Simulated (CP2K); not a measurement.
# doublet C2H2FOS at PDG

Wanted: energy and forces of doublet C2H2FOS. 

The calculation is run with CP2K 2026.2.

2 further runs of the same task are left out: 1 that didn't finish, 1 set aside as unsound or not needed.

## Step 1: The molecule

C2H2FOS has 7 atoms, charge 0, and is taken as a doublet. SMILES of the parent species: `[O+]#CSCF`. The coordinates come from a GFN2-xTB relaxation. This is one conformer, not always the lowest. That shape belongs to the parent species and isn't relaxed for this state.

Bond lengths: O1–C2 1.131 Å, C2–S3 1.603 Å, S3–C4 1.945 Å, C4–F5 1.315 Å, C4–H6 1.095 Å, C4–H7 1.095 Å. Angles: O1–C2–S3 176.4°, C2–S3–C4 100.3°, S3–C4–F5 104.3°, S3–C4–H6 107.8°, S3–C4–H7 107.9°, F5–C4–H6 110.4°, F5–C4–H7 110.4°, H6–C4–H7 115.5°.

## Step 2: Energy and gradient at PDG

Input file molecule.inp:

```
&GLOBAL
    PROJECT molecule
    RUN_TYPE ENERGY_FORCE
    PRINT_LEVEL MEDIUM
&END GLOBAL

&FORCE_EVAL
    METHOD QUICKSTEP
    &DFT
        MULTIPLICITY 2
        LSD T
        &QS
            METHOD PDG
            EPS_DEFAULT 1.0E-10
            &SE
                &COULOMB
                    CUTOFF [angstrom] 50
                    RC_RANGE [angstrom] 0
                &END COULOMB
                &EXCHANGE
                    CUTOFF [angstrom] 50
                    RC_RANGE [angstrom] 0
                &END EXCHANGE
            &END SE
        &END QS
        &POISSON
            PERIODIC NONE
            POISSON_SOLVER ANALYTIC
        &END POISSON
        &SCF
            SCF_GUESS ATOMIC
            EPS_SCF 1.0E-07
            MAX_SCF 100
            ADDED_MOS 4
            &DIAGONALIZATION
                ALGORITHM STANDARD
            &END DIAGONALIZATION
            &MIXING
                METHOD DIRECT_P_MIXING
                ALPHA 0.4
            &END MIXING
        &END SCF
        &PRINT
            &MOMENTS
                PERIODIC F
                REFERENCE COM
                MAX_MOMENT 1
            &END MOMENTS
            &MO ON
                ENERGIES T
                OCCUPATION_NUMBERS T
                NDIGITS 6
                &EACH
                    QS_SCF 0
                &END EACH
                ADD_LAST NUMERIC
            &END MO
            &HIRSHFELD OFF
            &END HIRSHFELD
        &END PRINT
    &END DFT
    &SUBSYS
        &CELL
            ABC 10.3 11.5 10.4
            PERIODIC NONE
        &END CELL
        &COORD
            O      6.290055     3.975455     6.412750
            C      5.450085     4.509585     5.875960
            S      4.202865     5.184625     5.129480
            C      4.972805     6.906025     4.653040
            F      4.009945     7.524545     4.006170
            H      5.209025     7.434865     5.582290
            H      5.821945     6.721765     3.987250
        &END COORD
    &END SUBSYS
    &PRINT
        &FORCES ON
        &END FORCES
    &END PRINT
&END FORCE_EVAL
```

The run is started by

```console
OMP_NUM_THREADS=1 cp2k.psmp -i molecule.inp > molecule.out 2>&1
```

Output:

```text
CP2K| version string:                                       CP2K version 2026.2
[...]
 GLOBAL| Method name                                                        CP2K
[...]
 GLOBAL| Run type                                                   ENERGY_FORCE
[...]
                             - Atoms:                                          7
[...]
                             - Spherical basis functions:                     22
[...]
 Number of electrons:                                                         15
[...]
     1 P_Mix/Diag. 0.40E+00    0.0     0.38093631       -37.8048716388 -3.78E+01
[...]
    77 DIIS/Diag.  0.69E-07    0.0     0.00000010       -43.3672775681 -1.49E-13
  *** SCF run converged in    77 steps ***
  Core-core repulsion energy [eV]:                           1852.94346402612132
  Core Hamiltonian energy [eV]:                             -1931.58507953701132
  Two-electron integral energy [eV]:                        -2202.88404241867693
  Electronic energy [eV]:                                   -3033.02710074634979
  Total energy [eV]:                                        -1180.08363672022847
  Atomic reference energy [eV]:                              1179.70101077013101
  Heat of formation [kcal/mol]:                                -8.82356472303788
[...]
 SE_DIPOLE| Moment [Debye]         -1.94690598      -0.15728018      -0.66339569
 SE_DIPOLE| Derivative [a.u.]       0.00000000       0.00000000       0.00000000
 ENERGY| Total FORCE_EVAL ( QS ) energy [hartree]            -43.367277568130881
 FORCES| Atomic forces [hartree/bohr]
 FORCES|   Atom     x               y               z               |f|
 FORCES|      1  4.47599551E-02 -1.91317212E-02  2.45198828E-02   5.45041373E-02
 FORCES|      2 -4.97661136E-02  6.75796310E-03 -2.09153935E-02   5.44039503E-02
 FORCES|      3  2.37638812E-02  1.90302006E-02  4.05231085E-04   3.04472461E-02
 FORCES|      4  4.63240695E-02 -8.12609805E-02  5.45791178E-02   1.08296567E-01
 FORCES|      5 -7.52452499E-02  6.73869189E-02 -5.91131590E-02   1.17035080E-01
 FORCES|      6  5.71722862E-03  2.88949573E-03 -1.44522834E-03   6.56693030E-03
 FORCES|      7  4.44622913E-03  4.32812334E-03  1.96954913E-03   6.51004830E-03
 FORCES| Sum    -5.55111512E-16 -8.74300632E-16 -4.16333634E-16
 FORCES| Total atomic force                                       1.11619178E-15
[...]
```

It took 0.64 s on 1 thread of Arm Neoverse N1, shared host; peak memory 0.13 GiB.

## Step 3: What came out

At PDG:

```
                                                  quantity          value
                                              total energy   -43.36728 Eh
   dipole moment (of the density that the program reports)         2.06 D
HOMO energy (Hartree–Fock orbitals) (highest over α and β)       -8.30 eV
 LUMO energy (Hartree–Fock orbitals) (lowest over α and β)       -0.72 eV
                 heat of formation at this unrelaxed shape  -8.8 kcal/mol
                                  largest force on an atom     6.018 eV/Å
```
